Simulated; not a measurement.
Molecule: C$_{5}$H$_{12}$O (charge 0, singlet). 
Structure (B3LYP-D3(BJ)/def2-TZVP minimum search):
SMILES: CCCCCO
```xyz
18

C      3.1696     0.1734    -0.0486
C      1.8376    -0.4025     0.4226
C      0.6313     0.2773    -0.2210
C     -0.7058    -0.2897     0.2493
C     -1.8992     0.3886    -0.4067
O     -3.1510    -0.0949     0.0705
H      3.2835     0.0664    -1.1301
H      4.0135    -0.3303     0.4262
H      3.2423     1.2380     0.1865
H      1.7625    -0.3112     1.5108
H      1.8039    -1.4750     0.2047
H      0.7056     0.1855    -1.3105
H      0.6658     1.3508    -0.0042
H     -0.7973    -0.1865     1.3345
H     -0.7410    -1.3645     0.0324
H     -1.8353     0.2869    -1.4983
H     -1.8963     1.4565    -0.1801
H     -3.2005    -1.0400    -0.1091
```
Charge 0, spin multiplicity 1.


Quantity: enthalpy of formation at 298 K (from the atomisation energy, B3LYP-D3(BJ)/def2-TZVP harmonic zero-point and thermal terms from the program, and the atoms' enthalpies of formation in the G2/97 table; no spin-orbit terms, and no core term in the frozen-core levels), in kcal/mol. Cores are frozen in the correlated levels unless marked. Open shells are spin-unrestricted. No spin-orbit coupling. Non-relativistic. The coupled-cluster limit lacks core correlation, which all-electron functionals hold. CBS(X,Y): correlation extrapolated as X^-3; Hartree-Fock from the larger set.

```csv
level,program,enthalpy of formation at 298 K (kcal/mol)
HF/aug-cc-pVQZ,unnamed code,355.0
```

**Question.** Predict the CCSD(T)/CBS(cc-pVTZ,cc-pVQZ) result.

**Answer.** -68.0 kcal/mol, so HF/aug-cc-pVQZ differs from it by 423.0 kcal/mol.
